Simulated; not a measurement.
# AlNH₂ (singlet): from Hartree-Fock to the top rungs at distance Al1–H3 = 1.559 Å, cc-pVDZ

An exercise on one series of results from a longer session: the logs are not shown, and one member is left open.

Computed with an electronic-structure code, Gaussian basis. Level: cc-pVDZ, core rule «outside noble gas», up to 6 orbitals frozen.

The runs, in order: UHF; CCSD(T) on RHF; BCCD(T) on RHF; CISD; CCSDT(Q) on RHF; CASSCF and MRCISD+Q, 2 electrons in 2 orbitals; CASSCF and NEVPT2, 2 electrons in 2 orbitals; CASSCF and NEVPT2, 10 electrons in 10 orbitals.

25 further runs of the same task are left out: 2 for a mislabelled method, 14 that didn't finish, 9 set aside as unsound or not needed.

## The system

The geometry derives from a PBE0/def2-TZVP stationary point (not a proven minimum). One bond is set to the value named and the two fragments are kept rigid.

4 atoms, charge 0, spin multiplicity 1.

Atoms are counted from 1 here; the program's logs count them from 0.

Bond lengths: Al1–N2 1.614 Å, Al1–H3 1.559 Å, N2–H4 0.997 Å. Angles: N2–Al1–H3 173.6°, Al1–N2–H4 169.2°.

Set-up of the first run:

in.yaml reads:

```yaml
crystal:
  periodic: [false, false, false]
  atoms:
    - {symbol: Al, position_ang: [0.000000, -0.021076, 0.664322]}
    - {symbol: N, position_ang: [0.000000, 0.038158, -0.948564]}
    - {symbol: H, position_ang: [0.000000, 0.096278, 2.218682]}
    - {symbol: H, position_ang: [0.000000, -0.113360, -1.934441]}
basis:
  gaussian: {orbitals: cc-pVDZ}
magnetization: {spin_polarized: true, initial_magnetization: 0}
hamiltonian: {xc: hf}
output: {orbitals: {seedname: orbitals}}
```

Launch:

```
dft run in.yaml --threads 1 --pin off --events-out ev --progress --plain --max-ram 2393MiB
```

Among the steps run: UHF; CCSD(T) on RHF; BCCD(T) on RHF; CISD; CCSDT(Q) on RHF; CASSCF and MRCISD+Q, 2 electrons in 2 orbitals; CASSCF and NEVPT2, 2 electrons in 2 orbitals; CASSCF and NEVPT2, 10 electrons in 10 orbitals.

One of the session's tables, all rows but one given; the rest of the session is left out.

```
        method  from RCCSDT(Q) (meV)
           RHF               +7342.3
          RMP2                +702.7
          CISD                +902.1
         RCCSD                     ?
      RCCSD(T)                 +62.0
       BCCD(T)                 +63.9
        RCCSDT                 +40.9
     RCCSDT(Q)                     0
   CASSCF pair               +6754.4
   NEVPT2 pair                +730.1
   MRCISD pair                +770.7
 MRCISD+Q pair                +171.1
CASSCF valence               +3272.6
NEVPT2 valence                +886.8
```

Q: Estimate the row for RCCSD from the others.

**Answer.** from RCCSDT(Q) (meV): +352.7. In the column «from RCCSDT(Q) (meV)» it lies between MRCISD+Q pair (+171.1) and RMP2 (+702.7).

Among the levels timed on like hardware and quicker than the yardstick, those that no quicker one beats, quickest first: BCCD(T) (0.51 s, +63.9 meV); RCCSD(T) (0.87 s, +62.0 meV). Runs this short are mostly start-up, so their order is noise.

Time and hardware: 8 timed runs behind this (inputs of 4 atoms) took 0.51 to 6 s of wall time each (median 0.92 s), on one thread of Arm Neoverse V1. Among them: BCCD(T)/cc-pVDZ, 0.51 s; CCSD(T)/cc-pVDZ, 0.87 s; CCSDT(Q)/cc-pVDZ, 4.1 s. Each time covers all that its run computed. The hosts were shared, and the program was a development build.
